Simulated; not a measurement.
Conformers of C3H6O3 (`COCOC=O`), each relaxed with PBE0-D4/def2-TZVP. CBS adds the triple-zeta coupled-cluster correction to the MP2 limit.

Not all of them had a frequency check.

Conformer A:

```xyz
12

C    -1.334    0.862    0.377
O    -0.069    1.423    0.088
C     0.791    0.591   -0.576
O     1.366   -0.395    0.302
C     0.882   -1.638    0.247
O     0.002   -2.033   -0.460
H    -1.960    1.674    0.745
H    -1.265    0.088    1.147
H    -1.787    0.427   -0.521
H     1.635    1.194   -0.908
H     0.311    0.069   -1.409
H     1.429   -2.264    0.967
```

Conformer B:

```xyz
12

C    -0.818   -1.745   -0.113
O    -1.235   -0.461   -0.528
C    -0.540    0.562    0.046
O     0.793    0.582   -0.508
C     1.590    1.538   -0.045
O     1.291    2.361    0.772
H    -0.850   -1.830    0.981
H     0.194   -1.968   -0.462
H    -1.515   -2.460   -0.548
H    -1.038    1.500   -0.202
H    -0.447    0.457    1.135
H     2.575    1.462   -0.529
```

Task: Which is lowest in electronic energy at CCSD(T)/CBS (frozen core, def2 sets), and by how much? (Best estimate.)

Result: Computed: A; B lies 1.7 kJ/mol higher. Gaps under about 2 kJ/mol don't settle the order.

Task: Give the energies relative to A (kJ/mol) with PBE0-D4/def2-TZVPP, ωB97M-V/def2-TZVPP, MP2/def2-TZVPP, SCS-MP2/def2-TZVPP, CCSD/def2-TZVPP, SCS-MP2/def2-QZVPP, CCSD/CBS(def2). (Best estimate.)

Result: the program gave:
```
             level    B
PBE0-D4/def2-TZVPP  1.2
ωB97M-V/def2-TZVPP  1.2
    MP2/def2-TZVPP  1.7
SCS-MP2/def2-TZVPP  0.8
   CCSD/def2-TZVPP  0.6
SCS-MP2/def2-QZVPP  0.8
    CCSD/CBS(def2)  0.6
```

Wall-clock times of runs on species here (12 atoms): PBE0-D4/def2-TZVPP single point (2 runs), 2.1 to 3.5 s each; B97M-V/def2-TZVPP single point, 7.5 s; wB97M-V/def2-TZVPP single point (2 runs), 7 to 11 s each; PBE0-D4/def2-TZVP relaxation (2 runs), 19 to 37 s each; PBE0-D4/def2-TZVP vibrational analysis, 3.2 min; CCSD(T)/def2-TZVPP single point (2 runs), 2.5 to 4.1 min each. They ran on 4 threads of Intel Xeon Platinum 8488C (where recorded). Some hosts were shared, so the times are rough. The program was a development build.
